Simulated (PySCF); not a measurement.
Frontier orbitals and the lowest excitations

Compound: C4H11FN (charge +1).
Cartesian coordinates in Å at the GFN2-xTB level; atoms count from 1:
```xyz
17
C4H11FN angstrom
C      2.027    0.044    0.700
C      1.330   -0.717   -0.423
C     -0.060   -0.186   -0.759
F      0.016    1.119   -1.225
C     -1.018   -0.120    0.435
N     -2.244    0.619    0.013
H      3.065   -0.268    0.748
H      1.580   -0.156    1.670
H      2.009    1.113    0.505
H      1.930   -0.637   -1.331
H      1.240   -1.774   -0.172
H     -0.499   -0.765   -1.583
H     -1.273   -1.120    0.782
H     -0.542    0.439    1.242
H     -2.780    0.082   -0.682
H     -1.933    1.498   -0.437
H     -2.854    0.842    0.808
```

Theory: TDDFT PBE0/def2-SVPD, vertical, gas phase, core orbitals frozen in the response (PySCF).

Kohn–Sham orbitals with the atoms that hold most of them (Löwdin shares over 4%, at most four atoms; ? is withheld):

| orbital | ε (eV) | atoms |
| --- | --- | --- |
| HOMO-3 | -15.07 | F4 39%, C5 13%, C1 13%, C3 12% |
| HOMO-2 | -13.83 | C1 28%, C2 22%, H9 10%, F4 10% |
| HOMO-1 | -13.64 | C1 24%, C2 20%, C3 13%, F4 10% |
| HOMO | -13.58 | ? |
| LUMO | -4.82 | ? |
| LUMO+1 | -3.39 | H15 23%, H17 18%, N6 17%, H12 10% |
| LUMO+2 | -3.15 | H13 16%, C5 14%, H16 12%, N6 11% |

Q: Which atoms hold the HOMO, and with what shares?

A: C1 (bonded to C and 3 H) 26%; C2 (bonded to 2 C and 2 H) 21%; H8 (bonded to C) 13%; H10 (bonded to C) 12%. By element: carbon 47% or more, hydrogen 25% or more.

Q: Give the leading atoms of the LUMO.

A: N6 (bonded to C and 3 H) 20%; H15 (bonded to N) 19%; H17 (bonded to N) 19%; H16 (bonded to N) 11%. By element: hydrogen 48% or more, nitrogen 20%.

Q: How does S1 compare with the orbital gap of 8.76 eV?

A: S1 is at 7.88 eV (f = 0.0085), 0.88 eV below the gap, made of HOMO→LUMO (75%), HOMO-1→LUMO (23%). Without the coupling terms of the response equations the lowest excitation would equal the gap.

Q: One configuration dominates each of S1, S3 and S5. Which, and how do the shares of the two leading atoms of either orbital change from the occupied to the empty one?

A: 
- S1 (7.88 eV, f 0.0085), HOMO→LUMO (75%): C1 26% → at most 11%, C2 21% → at most 11%, N6 at most 13% → 20%, H15 at most 13% → 19%
- S3 (8.14 eV, f 0.0050), HOMO-2→LUMO (82%): C1 28% → at most 11%, C2 22% → at most 11%, N6 at most 10% → 20%, H15 at most 10% → 19%
- S5 (9.24 eV, f 0.0068), HOMO→LUMO+1 (71%): C1 26% → at most 11%, C2 21% → at most 11%, H15 at most 13% → 23%, H17 at most 13% → 18%

Löwdin shares depend on the basis, the more so with diffuse functions.

Cost: about 80 s of CPU time on one thread; the machine was shared, so the figure is rough.

One conformer stands for the species.
